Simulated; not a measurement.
# Interaction energy ladder

The pair of C2H2 (SMILES C#C, atoms 1–4) and Cl2 (SMILES ClCl, atoms 5–6), both closed shells, in one local arrangement (a lower one may exist), relaxed at PBE0-D4/def2-TZVP:

| atom | x (Å) | y (Å) | z (Å) |
| --- | --- | --- | --- |
| C1 | -0.5219 | 0.1366 | -1.3521 |
| C2 | 0.6582 | -0.0647 | -1.2928 |
| H3 | -1.5703 | 0.3157 | -1.4091 |
| H4 | 1.7072 | -0.2436 | -1.2445 |
| Cl5 | -0.0859 | -0.0448 | 1.6520 |
| Cl6 | -0.1873 | -0.0993 | 3.6463 |

Program: an electronic-structure code. Basis: def2-TZVPPD, with def2-QZVPPD for the basis limit. Cores are frozen in the correlated methods. Extrapolation: Hartree–Fock as exp(−7.88 √X), correlation as X^−2.97. Interaction energies count from these two fragments, frozen as in the pair, with the counterpoise correction; negative means bound.

Question: What is the interaction energy by CCSD(T) at an estimated basis limit (MP2 extrapolated from triple and quadruple zeta, plus CCSD(T) − MP2 in triple zeta)? (An estimate is asked for; the value comes from the calculation.)

Answer: By the calculation: -8.2 kJ/mol. Hartree–Fock alone gives 5.8 kJ/mol at the basis limit, so without correlation the pair would not bind at this distance. Plain CCSD(T) in triple zeta gives -5.0 kJ/mol; the step to the limit is large here, so the limit is uncertain. It counts from the two fragments frozen as in the pair.

Basis-set superposition shift (counterpoise-corrected less uncorrected): CCSD(T) 3.2; MP2 3.1; HF 0.8; PBE0-D4 0.7; wB97M-V 0.6 kJ/mol.

No T1 diagnostic of these runs exceeds 0.014.

For scale, one of the runs: CCSD(T)/def2-TZVPPD, 210 basis functions, launched by `dft run in.yaml --threads 4 --pin off --events-out ev --progress --plain --max-ram 9574MiB`. The run took 41 s on 4 CPU threads of an Arm Neoverse V1 (shared host), with 2.7 GiB of host memory at its peak.
